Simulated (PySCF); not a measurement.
Gas-phase reaction: CH₃CHO (ethanal) + C₃H₄ (allene) → C₄H₈ (1-butene) + CO

Computed with PySCF and rigid-rotor harmonic-oscillator thermochemistry at 1 bar. The comparison is the NASA 1993 polynomial table, which mixes measured and estimated data. † marks an energy on the PBE0/def2-TZVP geometry and frequencies. All species are closed-shell singlets.

BLYP/def2-TZVP† gives ΔH°(298 K) = -84.3 kJ.

Task: What does PBE0/def2-QZVP† give, and where does the table lie?

Result: PBE0/def2-QZVP†: -102.9 kJ. Table: -135.8 kJ.
